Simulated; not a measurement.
A run for the program: R-PBE/def2-TZVPPD on CH2O (SMILES C=O) with ghost functions. Files ending in .json are basis or fitting sets from the Basis Set Exchange.

Input:
```yaml
crystal:
  periodic: [false, false, false]
  atoms:
    - {symbol: C, position_ang: [0.17191962, 0.23390376, -0.28015803]}
    - {symbol: O, position_ang: [-0.81601692, -0.03472223, 0.34573301]}
    - {symbol: H, position_ang: [1.15052900, 0.38757413, 0.21128807]}
    - {symbol: H, position_ang: [0.15313179, 0.34125618, -1.38118745]}
basis:
  gaussian:
    orbitals: def2-TZVPPD.json
    ghost_atoms:
      - {symbol: C, position_ang: [-1.41403313, -0.52140670, 3.72084854]}
      - {symbol: Si, position_ang: [0.37569988, -0.05372470, 3.43322321]}
      - {symbol: H, position_ang: [-1.48765797, -1.50302828, 4.19279357]}
      - {symbol: H, position_ang: [-1.94880112, -0.55160050, 2.77167484]}
      - {symbol: H, position_ang: [-1.90455939, 0.20344069, 4.37329635]}
      - {symbol: H, position_ang: [1.11370235, -0.00860146, 4.72218568]}
      - {symbol: H, position_ang: [0.49657200, 1.28411214, 2.80366812]}
      - {symbol: H, position_ang: [1.06377708, -1.03762283, 2.56147042]}
hamiltonian:
  xc: {name: PBE}
scf: {lower_state_search: off}
```

Program output:

```
Functional definition: PBE
[...]
these checks for a lower state are left out or cut short: stability, starts, cluster_reference, orbital_swaps, neighbouring_geometries, increment
integrals: 0.23 GiB planned
1246 factors; their error is unknown
mean field: 1.63 GiB planned
mean field evaluation 1: about -3109.5426 eV, gradient 4.6e1 eV
mean field evaluation 2: about -3094.7596 eV, gradient 9.7e1 eV
mean field evaluation 4: about -3113.5181 eV, gradient 4.7e0 eV
mean field evaluation 8: about -3113.5651 eV, gradient 2.1e-2 eV
mean field evaluation 16: about -3113.5514 eV, gradient 1.4e-5 eV
mean field -3113.55140124 eV, -114.4209035545 hartree, gradient 1.4e-6 eV, S^2 0.000000; 0 other end points of the search recorded, 0 dependent functions left out
reference -3113.55144230 eV, -114.4209050635 hartree; 8, 8 occupied and 290, 290 virtual orbitals, 1246 factors
Total energy: -3113.55144230 eV, -114.4209050635 hartree
Checks for a lower state left out: stability, starts, cluster_reference, orbital_swaps, neighbouring_geometries, increment
```

The calculation finished and met its thresholds.

Cost: roughly 4 core-seconds.
